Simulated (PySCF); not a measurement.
**C3H4F2: spin-spin couplings at several levels of theory**

Aim: compute the spin-spin couplings of C3H4F2 (`C=CC(F)F`) at several levels, and see how far they spread and what each costs.

The runs use PySCF 2.14.0, with density-fitted response routines of our own; the level of theory stands in each step. All values are computed, except where a source is named. Atoms count from 0, in the outputs and in this text.

## 1. The molecule as given

9 atoms, charge 0, multiplicity 1; geometry from: GFN2-xTB. The atoms were then displaced at random by about 0.01 Å, so the start is not that level's minimum.

Bonds of the start (Å): C0–C1 1.35, C1–C2 1.51, C2–F3 1.33, C2–F4 1.36, C0–H5 1.06, C0–H6 1.08, C1–H7 1.08, C2–H8 1.11.

## 2. Geometry optimisation at PBE0-D3(BJ)/def2-SVP

The job: settings as JSON, then the geometry in Å.

```
{"job": {"xc": "PBE0", "basis": "def2-SVP", "d3": "d3bj", "grid": 1, "shake": 0.01, "kind": "geom"}, "charge": 0, "multiplicity": 1}
C      1.394200     0.136680     0.235030
C      0.084630     0.360460     0.452080
C     -1.026010    -0.313170    -0.323160
F     -1.859010     0.606770    -0.793700
F     -0.545330    -0.994230    -1.401290
H      1.709310    -0.509440    -0.538030
H      2.139950     0.662510     0.807310
H     -0.259290     1.051600     1.203590
H     -1.580650    -1.018340     0.324440
```

Started as:

```console
OMP_NUM_THREADS=1 python probes_run.py task.json out
```

This one command runs all jobs of the session in turn.

What it wrote:

```text
step   0  E = -315.81326058  max force = 0.035620
step   1  E = -315.81539738  max force = 0.010361
step   2  E = -315.81567879  max force = 0.004587
step   3  E = -315.81577992  max force = 0.006495
step   4  E = -315.81592763  max force = 0.001132
step   5  E = -315.81596477  max force = 0.000833
step   6  E = -315.81599645  max force = 0.000399
step   7  E = -315.81604252  max force = 0.001300
step   8  E = -315.81605402  max force = 0.001201
step   9  E = -315.81605873  max force = 0.000406
optimisation converged
```

It took 20 s on 1 thread of Arm Neoverse V2, shared host; peak memory 0.38 GiB.

Relaxation path:

```tsv
step	energy from step 0 (eV)	largest force component (eV/Å)
0	0.0000	1.8317
1	-0.0581	0.5328
2	-0.0658	0.2359
3	-0.0686	0.3340
4	-0.0726	0.0582
5	-0.0736	0.0428
6	-0.0744	0.0205
7	-0.0757	0.0668
8	-0.0760	0.0618
9	-0.0761	0.0209
```

Distances of close pairs at the start and the end, largest changes first:

```tsv
bond	before (Å)	after (Å)	change (Å)
C0–H5	1.056	1.093	+0.037
C2–F3	1.327	1.355	+0.028
C1–C2	1.513	1.495	-0.018
C1–H7	1.077	1.095	+0.018
C0–C1	1.346	1.330	-0.016
C0–H6	1.077	1.092	+0.015
C2–F4	1.363	1.351	-0.012
C2–H8	1.106	1.107	+0.000
```

The next job starts from the end point, and lists it.

```tsv
at the end point	value
point group (found at 0.08 Å tolerance)	C1
rotational constants (GHz, main isotopes)	9.000, 4.207, 3.116
dipole moment (D)	1.99
```

## 3. Spin-spin couplings: LDA/pcJ-1

The job: settings as JSON, then the geometry in Å.

```
{"job": {"kind": "j", "xc": "LDA", "basis": "pcJ-1"}, "charge": 0, "multiplicity": 1}
C      1.372119     0.294894    -0.019558
C      0.116401     0.399753     0.406450
C     -1.009646    -0.424242    -0.129415
F     -2.032511     0.381601    -0.503481
F     -0.625885    -1.141619    -1.207388
H      1.640317    -0.412421    -0.808590
H      2.167398     0.913185     0.403259
H     -0.166763     1.102565     1.196997
H     -1.403304    -1.131908     0.624913
```

With the program's defaults for keys left out, this is: LDA/pcJ-1 indirect spin-spin coupling, non-relativistic, gas phase.

What it wrote:

```text
coarse grid: 7912 points
cycle   1  E = -313.9345556101  dE =  4.408e-01  |g| = 6.793e-01  |ddm| = 2.412e+00
cycle   2  E = -313.7758052951  dE =  1.588e-01  |g| = 1.204e+00  |ddm| = 1.131e+00
cycle   3  E = -314.0089231180  dE = -2.331e-01  |g| = 1.546e-01  |ddm| = 7.437e-01
cycle   4  E = -314.0118609091  dE = -2.938e-03  |g| = 1.073e-01  |ddm| = 1.809e-01
cycle   5  E = -314.0145122024  dE = -2.651e-03  |g| = 3.519e-02  |ddm| = 8.729e-02
cycle   6  E = -314.0148035822  dE = -2.914e-04  |g| = 4.804e-03  |ddm| = 2.579e-02
cycle   7  E = -314.0148087480  dE = -5.166e-06  |g| = 1.479e-03  |ddm| = 4.771e-03
final grid: 78320 points
cycle   8  E = -314.0458289171  dE = -1.299e-04  |g| = 5.736e-03  |ddm| = 1.482e-02
cycle   9  E = -314.0458211066  dE =  7.811e-06  |g| = 8.468e-03  |ddm| = 8.571e-03
cycle  10  E = -314.0458328258  dE = -1.172e-05  |g| = 1.382e-03  |ddm| = 6.071e-03
cycle  11  E = -314.0458329674  dE = -1.415e-07  |g| = 7.614e-04  |ddm| = 1.013e-03
cycle  12  E = -314.0458330839  dE = -1.166e-07  |g| = 1.111e-04  |ddm| = 5.313e-04
cycle  13  E = -314.0458330865  dE = -2.551e-09  |g| = 4.322e-05  |ddm| = 1.045e-04
cycle  14  E = -314.0458330869  dE = -4.169e-10  |g| = 1.553e-05  |ddm| = 3.416e-05
converged SCF energy = -314.0458330869

Indirect spin-spin couplings (Hz)
  i      j    bonds     total        FC       PSO       DSO        SD
  0 C    1 C    1     59.679    67.107   -10.137     0.165     2.544
  0 C    2 C    2      0.762     0.823    -0.025    -0.003    -0.033
  0 C    3 F    3      1.398     3.103    -0.038    -0.330    -1.337
  0 C    4 F    3     10.351    11.178    -0.665     0.019    -0.180
  0 C    5 H    1    131.441   130.107     0.155     0.650     0.529
  0 C    6 H    1    133.412   132.041     0.292     0.561     0.518
  0 C    7 H    2      1.455     3.226    -1.212    -0.522    -0.036
  0 C    8 H    3      1.152     1.207     0.288    -0.367     0.023
  1 C    2 C    1     40.134    40.782    -1.787     0.321     0.818
  1 C    3 F    2     16.605    21.624    -5.896    -0.008     0.885
  1 C    4 F    2     10.562    12.535    -2.811    -0.052     0.889
  1 C    5 H    2     -0.512     1.520    -1.524    -0.415    -0.093
  1 C    6 H    2      2.382     4.219    -1.324    -0.467    -0.047
  1 C    7 H    1    131.134   129.578     0.203     0.904     0.449
  1 C    8 H    2      5.144     5.246    -0.056    -0.063     0.017
  2 C    3 F    1   -318.592  -320.325   -11.816     0.984    12.565
  2 C    4 F    1   -323.254  -320.868   -15.303     1.006    11.911
  2 C    5 H    3      5.952     6.007    -0.068     0.051    -0.039
  2 C    6 H    3      9.640     9.607     0.375    -0.389     0.047
  2 C    7 H    2      8.506     8.582    -0.117     0.016     0.024
  2 C    8 H    1    143.277   142.484    -1.026     1.473     0.347
  3 F    4 F    2    195.525   -44.199   151.958    -0.754    88.519
  3 F    5 H    4     -3.991    -3.247     1.106    -1.217    -0.633
  3 F    6 H    4     -2.544    -2.656     1.209    -1.325     0.228
  3 F    7 H    3      3.027     2.158     1.184    -0.160    -0.155
  3 F    8 H    2     46.546    49.385     1.430    -1.038    -3.231
  4 F    5 H    4      1.765     1.777    -1.263     1.312    -0.061
  4 F    6 H    4      2.470     2.619     1.531    -1.426    -0.255
  4 F    7 H    3     15.132    16.953     0.363    -2.196     0.012
  4 F    8 H    2     50.674    53.552     1.282    -1.009    -3.151
  5 H    6 H    2      2.453     2.084     3.567    -3.351     0.154
  5 H    7 H    3     13.881    14.229     2.609    -3.135     0.178
  5 H    8 H    4     -1.360    -1.180     1.056    -1.209    -0.028
  6 H    7 H    3      9.382     9.817     0.217    -0.640    -0.012
  6 H    8 H    4     -1.149    -1.065     1.514    -1.624     0.027
  7 H    8 H    3      0.735     0.664     0.620    -0.613     0.064
```

Wall time 9.1 s (1 thread of Arm Neoverse V2, shared host); peak memory 0.49 GiB.

A choice of the couplings up to four bonds, sorted by the number of bonds, with means over like pairs; isotopes 13C, 19F, 1H:

```tsv
pair	bonds	J (Hz)	Fermi contact (Hz)	dihedral (°)
C2–F3	1	-320.9	-320.6	–
C2–H8	1	143.3	142.5	–
C0–H6	1	133.4	132.0	–
C0–H5	1	131.4	130.1	–
C1–H7	1	131.1	129.6	–
C0–C1	1	59.7	67.1	–
C1–C2	1	40.1	40.8	–
F3–F4	2	195.5	-44.2	–
F3–H8	2	48.6	51.5	–
C1–F3	2	13.6	17.1	–
C2–H7	2	8.5	8.6	–
C1–H8	2	5.1	5.2	–
H5–H6	2	2.5	2.1	–
C1–H6	2	2.4	4.2	–
C0–H7	2	1.5	3.2	–
H5–H7	3	13.9	14.2	180
C2–H6	3	9.6	9.6	-180
H6–H7	3	9.4	9.8	0
F3–H7	3	9.1	9.6	–
C2–H5	3	6.0	6.0	1
C0–F3	3	5.9	7.1	–
C0–H8	3	1.2	1.2	113
H5–H8	4	-1.4	-1.2	–
H6–H8	4	-1.1	-1.1	–
F3–H5	4	-1.1	-0.7	–
```

## 4. J couplings: PBE/pcJ-1

The job, as its differences from that of step 3:

```diff
@@ -1,2 +1,2 @@
-{"job": {"kind": "j", "xc": "LDA", "basis": "pcJ-1"}, "charge": 0, "multiplicity": 1}
+{"job": {"kind": "j", "xc": "PBE", "basis": "pcJ-1"}, "charge": 0, "multiplicity": 1}
 C      1.372119     0.294894    -0.019558
```

Method: PBE/pcJ-1 indirect spin-spin coupling, non-relativistic, gas phase.

What it wrote:

```text
coarse grid: 7912 points
cycle   1  E = -315.9065097810  dE =  4.708e-01  |g| = 7.035e-01  |ddm| = 2.407e+00
cycle   2  E = -315.7384590420  dE =  1.681e-01  |g| = 1.247e+00  |ddm| = 1.168e+00
cycle   3  E = -315.9855015674  dE = -2.470e-01  |g| = 1.527e-01  |ddm| = 7.717e-01
cycle   4  E = -315.9893269015  dE = -3.825e-03  |g| = 8.923e-02  |ddm| = 1.693e-01
cycle   5  E = -315.9911184894  dE = -1.792e-03  |g| = 3.317e-02  |ddm| = 7.539e-02
cycle   6  E = -315.9913812029  dE = -2.627e-04  |g| = 4.510e-03  |ddm| = 2.455e-02
cycle   7  E = -315.9913856657  dE = -4.463e-06  |g| = 1.421e-03  |ddm| = 4.394e-03
final grid: 78320 points
cycle   8  E = -316.0481985867  dE = -1.861e-04  |g| = 1.255e-02  |ddm| = 2.182e-02
cycle   9  E = -316.0481388874  dE =  5.970e-05  |g| = 2.257e-02  |ddm| = 2.193e-02
cycle  10  E = -316.0482296328  dE = -9.075e-05  |g| = 2.016e-03  |ddm| = 1.387e-02
cycle  11  E = -316.0482302900  dE = -6.571e-07  |g| = 8.706e-04  |ddm| = 1.912e-03
cycle  12  E = -316.0482303855  dE = -9.556e-08  |g| = 5.365e-04  |ddm| = 8.468e-04
cycle  13  E = -316.0482304613  dE = -7.574e-08  |g| = 7.961e-05  |ddm| = 4.241e-04
cycle  14  E = -316.0482304624  dE = -1.088e-09  |g| = 3.683e-05  |ddm| = 7.091e-05
cycle  15  E = -316.0482304626  dE = -1.986e-10  |g| = 8.028e-06  |ddm| = 2.722e-05
converged SCF energy = -316.0482304626

Indirect spin-spin couplings (Hz)
  i      j    bonds     total        FC       PSO       DSO        SD
  0 C    1 C    1     72.990    79.006    -9.732     0.166     3.551
  0 C    2 C    2      0.197     0.253    -0.015    -0.003    -0.038
  0 C    3 F    3      5.518     7.340     0.084    -0.330    -1.576
  0 C    4 F    3     11.454    12.251    -0.578     0.020    -0.239
  0 C    5 H    1    155.997   154.702     0.161     0.645     0.490
  0 C    6 H    1    156.965   155.624     0.308     0.558     0.475
  0 C    7 H    2     -0.234     1.485    -1.186    -0.522    -0.012
  0 C    8 H    3      2.754     2.805     0.294    -0.366     0.021
  1 C    2 C    1     51.570    52.083    -1.715     0.321     0.882
  1 C    3 F    2     20.096    24.666    -5.497    -0.007     0.934
  1 C    4 F    2     15.850    17.628    -2.662    -0.051     0.935
  1 C    5 H    2     -2.050    -0.073    -1.492    -0.415    -0.070
  1 C    6 H    2      0.654     2.434    -1.295    -0.467    -0.019
  1 C    7 H    1    154.238   152.733     0.205     0.901     0.400
  1 C    8 H    2      4.972     5.050    -0.049    -0.064     0.035
  2 C    3 F    1   -328.993  -329.640   -13.278     0.987    12.938
  2 C    4 F    1   -334.092  -330.860   -16.515     1.009    12.274
  2 C    5 H    3      6.660     6.718    -0.072     0.052    -0.038
  2 C    6 H    3     11.518    11.492     0.375    -0.389     0.040
  2 C    7 H    2      8.996     9.057    -0.114     0.015     0.037
  2 C    8 H    1    170.225   169.456    -1.028     1.469     0.329
  3 F    4 F    2    214.856   -15.863   139.361    -0.751    92.110
  3 F    5 H    4     -5.252    -4.412     1.128    -1.216    -0.751
  3 F    6 H    4     -3.149    -3.263     1.199    -1.325     0.240
  3 F    7 H    3      3.611     2.744     1.116    -0.161    -0.088
  3 F    8 H    2     57.425    60.693     1.338    -1.039    -3.567
  4 F    5 H    4      1.295     1.352    -1.318     1.312    -0.051
  4 F    6 H    4      2.473     2.686     1.499    -1.427    -0.284
  4 F    7 H    3     17.268    19.096     0.432    -2.197    -0.063
  4 F    8 H    2     60.769    64.018     1.214    -1.009    -3.453
  5 H    6 H    2      2.206     1.803     3.585    -3.361     0.179
  5 H    7 H    3     17.693    17.983     2.617    -3.139     0.232
  5 H    8 H    4     -1.914    -1.734     1.059    -1.210    -0.029
  6 H    7 H    3     11.113    11.560     0.219    -0.642    -0.023
  6 H    8 H    4     -1.615    -1.543     1.519    -1.625     0.035
  7 H    8 H    3      1.118     1.039     0.622    -0.616     0.073
```

It took 16 s on 1 thread of Arm Neoverse V2, shared host; peak memory 0.48 GiB.

In short: J(C2,F3) -331.5 Hz, J(F3,F4) 214.9 Hz, J(C2,H8) 170.2 Hz (means over like pairs).

## 5. J couplings: KT2/pcJ-1

The job, as its differences from that of step 4:

```diff
@@ -1,2 +1,2 @@
-{"job": {"kind": "j", "xc": "PBE", "basis": "pcJ-1"}, "charge": 0, "multiplicity": 1}
+{"job": {"kind": "j", "xc": "KT2", "basis": "pcJ-1"}, "charge": 0, "multiplicity": 1}
 C      1.372119     0.294894    -0.019558
```

With the program's defaults for keys left out, this is: KT2/pcJ-1 indirect spin-spin coupling, non-relativistic, gas phase.

What it wrote:

```text
coarse grid: 7912 points
cycle   1  E = -320.8326319057  dE =  5.088e-01  |g| = 8.793e-01  |ddm| = 2.388e+00
cycle   2  E = -320.5792985192  dE =  2.533e-01  |g| = 1.552e+00  |ddm| = 1.494e+00
cycle   3  E = -320.9453570586  dE = -3.661e-01  |g| = 1.552e-01  |ddm| = 1.054e+00
cycle   4  E = -320.9496391265  dE = -4.282e-03  |g| = 8.319e-02  |ddm| = 1.754e-01
cycle   5  E = -320.9512172074  dE = -1.578e-03  |g| = 3.411e-02  |ddm| = 7.886e-02
cycle   6  E = -320.9515142358  dE = -2.970e-04  |g| = 5.026e-03  |ddm| = 2.705e-02
cycle   7  E = -320.9515197222  dE = -5.486e-06  |g| = 1.720e-03  |ddm| = 4.894e-03
final grid: 78320 points
cycle   8  E = -321.0420943973  dE = -6.579e-04  |g| = 3.866e-02  |ddm| = 3.910e-02
cycle   9  E = -321.0416308450  dE =  4.636e-04  |g| = 6.658e-02  |ddm| = 5.750e-02
cycle  10  E = -321.0422991286  dE = -6.683e-04  |g| = 3.814e-03  |ddm| = 4.009e-02
cycle  11  E = -321.0422982831  dE =  8.455e-07  |g| = 3.808e-03  |ddm| = 5.156e-03
cycle  12  E = -321.0423023008  dE = -4.018e-06  |g| = 4.870e-04  |ddm| = 2.984e-03
cycle  13  E = -321.0423023571  dE = -5.630e-08  |g| = 1.041e-04  |ddm| = 4.374e-04
cycle  14  E = -321.0423023589  dE = -1.763e-09  |g| = 4.949e-05  |ddm| = 9.777e-05
cycle  15  E = -321.0423023593  dE = -3.683e-10  |g| = 1.170e-05  |ddm| = 3.729e-05
converged SCF energy = -321.0423023593

Indirect spin-spin couplings (Hz)
  i      j    bonds     total        FC       PSO       DSO        SD
  0 C    1 C    1     61.540    66.649    -8.874     0.165     3.600
  0 C    2 C    2     -0.326    -0.291    -0.007    -0.002    -0.025
  0 C    3 F    3      2.308     4.172     0.151    -0.330    -1.686
  0 C    4 F    3      7.884     8.546    -0.469     0.019    -0.212
  0 C    5 H    1    166.236   164.937     0.181     0.626     0.492
  0 C    6 H    1    168.253   166.924     0.313     0.538     0.479
  0 C    7 H    2      0.350     2.040    -1.102    -0.524    -0.063
  0 C    8 H    3      2.193     2.254     0.301    -0.367     0.006
  1 C    2 C    1     41.267    41.671    -1.603     0.320     0.879
  1 C    3 F    2     14.765    18.955    -5.213    -0.008     1.031
  1 C    4 F    2      9.717    11.452    -2.756    -0.052     1.074
  1 C    5 H    2     -1.909     0.021    -1.395    -0.418    -0.117
  1 C    6 H    2      1.205     2.943    -1.201    -0.469    -0.067
  1 C    7 H    1    164.486   162.982     0.216     0.883     0.405
  1 C    8 H    2      6.383     6.462    -0.052    -0.066     0.038
  2 C    3 F    1   -328.553  -329.926   -12.998     0.987    13.383
  2 C    4 F    1   -334.570  -332.620   -15.683     1.009    12.724
  2 C    5 H    3      7.220     7.275    -0.074     0.051    -0.032
  2 C    6 H    3     13.543    13.521     0.376    -0.389     0.035
  2 C    7 H    2     10.077    10.145    -0.107     0.013     0.025
  2 C    8 H    1    184.039   183.373    -1.030     1.452     0.244
  3 F    4 F    2    185.199   -53.830   129.659    -0.756   110.126
  3 F    5 H    4     -7.087    -6.138     1.154    -1.219    -0.884
  3 F    6 H    4     -4.772    -4.915     1.221    -1.329     0.251
  3 F    7 H    3      3.245     2.329     1.167    -0.168    -0.082
  3 F    8 H    2     62.614    66.671     1.098    -1.055    -4.101
  4 F    5 H    4      0.902     0.826    -1.247     1.310     0.013
  4 F    6 H    4      2.120     2.446     1.497    -1.432    -0.391
  4 F    7 H    3     17.426    19.254     0.456    -2.202    -0.082
  4 F    8 H    2     65.975    69.904     1.068    -1.025    -3.972
  5 H    6 H    2      0.920     0.499     3.612    -3.391     0.201
  5 H    7 H    3     23.774    23.996     2.637    -3.149     0.290
  5 H    8 H    4     -2.931    -2.742     1.059    -1.216    -0.032
  6 H    7 H    3     14.005    14.476     0.217    -0.654    -0.034
  6 H    8 H    4     -2.548    -2.483     1.523    -1.630     0.042
  7 H    8 H    3      1.144     1.066     0.626    -0.626     0.079
```

Run time: 17 s. Hardware: 1 thread of Arm Neoverse V2, shared host; peak memory 0.48 GiB.

This run: J(C2,F3) -331.6 Hz, J(F3,F4) 185.2 Hz, J(C2,H8) 184.0 Hz (means over like pairs).

(Part 1 of 3 ends here.)
